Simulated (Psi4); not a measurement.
# BNH4 (BH2(NH2)) at OMP2.5/6-311G(d) (density fitting, density fitting for correlation)

Aim: the vertical singlet–triplet gap of BNH4 (BH2(NH2)) at OMP2.5/6-311G* (density fitting, density fitting for correlation), from 2 runs. 

Program for the calculation: Psi4 1.11.

### 1 The molecule

BNH4: 6 atoms, total charge 0, spin state singlet. SMILES: `[H]B([H])N`. The shape is that of a GFN2-xTB optimisation.

Bond lengths: B1–N4 1.378 Å, B1–H2 1.171 Å, B1–H3 1.171 Å, N4–H5 1.007 Å, N4–H6 1.007 Å. Angles: B1–N4–H5 123.8°, B1–N4–H6 123.7°, H2–B1–N4 118.8°, H3–B1–N4 119.0°, H5–N4–H6 112.5°, H2–B1–H3 122.1°.

### 2 The energy at OMP2.5/6-311G(d) (density fitting, density fitting for correlation)

The input, bh4n.xyz:

```xyz
6
BH4N
B      0.341950     0.595150     0.003650
H      1.330110     0.674300     0.627440
H     -0.078600     1.496820    -0.614110
N     -0.345390    -0.598720    -0.003870
H     -1.199300    -0.750580    -0.515060
H     -0.048780    -1.416960     0.501960
```

The input, calc.py:

```python
import psi4

psi4.set_memory(1600000000)
psi4.set_num_threads(1)
psi4.set_output_file('psi4.out', False)

with open('bh4n.xyz') as f:
    atoms = ''.join(f.readlines()[2:])
m = psi4.geometry('0 1\n' + atoms + '')

options = {'reference': 'rhf', 'scf_type': 'df', 'mp_type': 'df'}
psi4.set_options(options)

result = psi4.energy("omp2.5/6-311G*")
print('E =', round(result, 9))
```

Launch:

```bash
$ python calc.py
```

psi4.out:

```text
[...]
  Running in c1 symmetry.
[...]
  Nuclear repulsion =   32.535476564421572
[...]
  Multiplicity = 1
[...]
  Nalpha       = 8
  Nbeta        = 8
[...]
    Number of basis functions: 48
[...]
   @DF-RHF iter   1:   -81.43132738298134   -6.92710e-01   8.21638e-03 ADIIS/DIIS
[...]
   @DF-RHF iter  10:   -81.50645146190807   -6.63647e-12   5.58987e-09 DIIS
[...]
    Orbital Energies [Eh]
    ---------------------
    Doubly Occupied:
       1A    -15.551973     2A     -7.575278     3A     -1.161574
       4A     -0.721159     5A     -0.684253     6A     -0.556213
       7A     -0.465631     8A     -0.437522
[...]
  @DF-RHF Final Energy:   -81.50645146190807
   => Energetics <=
    Nuclear Repulsion Energy =             32.5354765644215718
    One-Electron Energy =                -173.7766498727519320
    Two-Electron Energy =                  59.7347218464222962
    Total Energy =                        -81.5064514619080569
[...]
 Multipole Moments:
 ------------------------------------------------------------------------------------
     Multipole            Electronic (a.u.)      Nuclear  (a.u.)        Total (a.u.)
 ------------------------------------------------------------------------------------
 L = 1.  Multiply by 2.5417464519 to convert [e a0] to [Debye]
 Dipole X            :         -0.1478191           -0.2191257           -0.3669447
 Dipole Y            :         -0.2494904           -0.3866503           -0.6361408
 Dipole Z            :         -0.0019758           -0.0019290           -0.0039048
 Magnitude           :                                                    0.7343968
[...]
	Warning: cc_lambda option is changed to TRUE
	For this residual convergence, default PCG convergence is:     1.00e-07
[...]
	DF-MP2 Total Energy (a.u.)         :   -81.79981150494990
[...]
	DF-MP3 Total Energy (a.u.)         :   -81.81919045828820
[...]
	successfully set the error vectors...
	successfully set the guess vectors...
[...]
	DF-MP3 Total Energy (a.u.)         :   -81.82523012819564
[...]
	DF-OMP2.5 Total Energy (a.u.)      :   -81.81252081619724
[...]
```

On the terminal:

```text
E = -81.812520816
```

Wall time 3.3 s (1 thread of AMD EPYC 9R45 (Zen 5), shared host); peak memory 0.2 GiB.

### 3 The triplet at the same level

The input, calc.in:

```
memory 1600 mb

molecule {
  0 3
  B
  H 1 1.171255
  H 1 1.17111 2 122.13222
  N 1 1.377613 3 119.02474 2 -179.90396
  H 4 1.006747 1 123.8269 3 0.09239
  H 4 1.006657 5 112.48566 1 -179.99731
}

set {
  reference uhf
  scf_type df
  mp_type df
}

e, wfn = energy("omp2.5/6-311G*", return_wfn=True)
print_variables()
```

Launch:

```bash
$ psi4 calc.in calc.out -n 1
```

calc.out:

```text
[...]
  Running in c1 symmetry.
[...]
  Nuclear repulsion =   32.535479398533262
[...]
  Multiplicity = 3
[...]
  Nalpha       = 9
  Nbeta        = 7
[...]
    Number of basis functions: 48
[...]
   @DF-UHF iter   1:   -81.12492303407029   -3.86305e-01   9.26316e-03 ADIIS/DIIS
[...]
   @DF-UHF iter  20:   -81.23212568261872   -2.42153e-11   9.67636e-09 DIIS
[...]
   @S^2 Observed:                2.019159082E+00
[...]
    Orbital Energies [Eh]
    ---------------------
    Alpha Occupied:
       1A    -15.514469     2A     -7.583860     3A     -1.152300
       4A     -0.788531     5A     -0.691078     6A     -0.602220
       7A     -0.578445     8A     -0.469550     9A     -0.178895
    Alpha Virtual:
      10A      0.161093    11A      0.196036    12A      0.199902
      13A      0.261265    14A      0.284180    15A      0.349673
      16A      0.387084    17A      0.427248    18A      0.565339
      19A      0.595817    20A      0.677291    21A      0.715464
      22A      0.817650    23A      0.862222    24A      0.932175
      25A      0.953591    26A      1.097539    27A      1.136945
[...]
  @DF-UHF Final Energy:   -81.23212568261872
   => Energetics <=
    Nuclear Repulsion Energy =             32.5354793985332620
    One-Electron Energy =                -173.5680909789775228
    Two-Electron Energy =                  59.8004858978255598
    Total Energy =                        -81.2321256826187152
  UHF NO Occupations:
  HONO-2 :    7  A 1.9927428
  HONO-1 :    8  A 1.0000000
[...]
 Multipole Moments:
 ------------------------------------------------------------------------------------
     Multipole            Electronic (a.u.)      Nuclear  (a.u.)        Total (a.u.)
 ------------------------------------------------------------------------------------
 L = 1.  Multiply by 2.5417464519 to convert [e a0] to [Debye]
 Dipole X            :          0.0000159            0.0020816            0.0020974
 Dipole Y            :          0.1129562           -0.3905872           -0.2776310
 Dipole Z            :          0.0713347           -0.2120275           -0.1406928
 Magnitude           :                                                    0.3112520
[...]
	Warning: cc_lambda option is changed to TRUE
	For this residual convergence, default PCG convergence is:     1.00e-07
[...]
	DF-SCS-MP2 Total Energy (a.u.)     :   -81.52501870589037
	DF-SOS-MP2 Total Energy (a.u.)     :   -81.52553586683251
[...]
	DF-MP2 Total Energy (a.u.)         :   -81.52398438400613
[...]
	DF-MP3 Total Energy (a.u.)         :   -81.54524184987400
[...]
	DF-MP3 Total Energy (a.u.)         :   -81.55166056049637
[...]
	DF-OMP2.5 Total Energy (a.u.)      :   -81.53782247229447
[...]
```

Wall time 31 s (1 thread of AMD EPYC 9R45 (Zen 5), shared host); peak memory 0.21 GiB.

### 4 What came out

At OMP2.5/6-311G* (density fitting, density fitting for correlation):

| quantity | value |
| --- | --- |
| singlet: total energy | -81.81252 Eh |
| singlet: HOMO energy (Hartree–Fock orbitals) | -11.91 eV |
| singlet: LUMO energy (Hartree–Fock orbitals) | 4.18 eV |
| singlet: HOMO–LUMO gap (Hartree–Fock orbitals) | 16.09 eV |
| singlet: correlation energy | -306.1 mEh |
| triplet: total energy | -81.53782 Eh |
| triplet: HOMO energy (Hartree–Fock orbitals) (highest over α and β) | -4.87 eV |
| triplet: LUMO energy (Hartree–Fock orbitals) (lowest over α and β) | -2.68 eV |
| triplet: correlation energy | -305.7 mEh |
| triplet: ⟨S²⟩ of the reference determinant | 2.019 |
| vertical energy of the triplet above the singlet | 7.475 eV |

**Reading.** At this shape the triplet lies 7.47 eV (172 kcal/mol) above the singlet.
